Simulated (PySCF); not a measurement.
Donors bound to Al(Cl)3. Gas-phase values, no solvent. One relaxed conformer stands for each flexible species; it need not be the lowest. Strings in code marks are SMILES.

The vertical ionisation energy (Delta-SCF) from two functionals at the same geometries (PBE0-D3(BJ)/def2-SVP), both in PySCF: PBE-D3(BJ)/def2-TZVP and TPSSh-D3(BJ)/def2-TZVP. Delta-SCF ions had no search for a lower state. 

```csv
species,PBE-D3(BJ)/def2-TZVP (eV)
free Lewis acid (`[Al]([Cl])([Cl])[Cl]`),10.85
free base NH3 (`N`),10.98
free base H2O,12.69
free base N(CH3)3 (`N(C)(C)C`),8.14
free base pyridine,9.26
adduct with CH3CN,9.52
```

Question: What does TPSSh-D3(BJ)/def2-TZVP give for each?

Answer: 
- free Lewis acid (`[Al]([Cl])([Cl])[Cl]`): 11.14
- free base NH3 (`N`): 10.79
- free base H2O: 12.45
- free base N(CH3)3 (`N(C)(C)C`): 8.11
- free base pyridine: 9.30
- adduct with CH3CN: 9.81
Over these rows, drawn at random from the members with no instability flagged (it was tested for open shells, ions and some series alone), PBE minus TPSSh-D3(BJ): mean -0.03 eV, from -0.30 eV to +0.24 eV.
